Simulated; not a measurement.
```yaml
crystal:
  periodic: [false, false, false]
  atoms:
    - {symbol: Cl, position_ang: [0.145436, 1.531029, 1.093436]}
    - {symbol: C, position_ang: [0.131039, -0.840511, 0.190583]}
    - {symbol: C, position_ang: [-0.011108, 0.369345, -0.135669]}
    - {symbol: Cl, position_ang: [-0.640945, 0.836686, -1.656739]}
    - {symbol: O, position_ang: [0.389659, -1.984459, 0.445156]}
basis:
  gaussian: {orbitals: "6-31++G**"}
magnetization: {spin_polarized: true, initial_magnetization: 1}
hamiltonian: {xc: {name: BLYP}, dispersion: d3bj}
accuracy: high
```

```sh
$ dft run in.yaml --threads 2 --pin off --events-out ev --progress --plain --max-ram 4352MiB
```

Output, abridged:

```
Error: a molecule whose nuclei and cores have a total charge of 54 cannot have a net charge of 0 together with 1 unpaired electrons
```

Task: What is wrong with this run?

Result: The number of unpaired electrons doesn't fit the electron count. The input was rejected before any iteration.
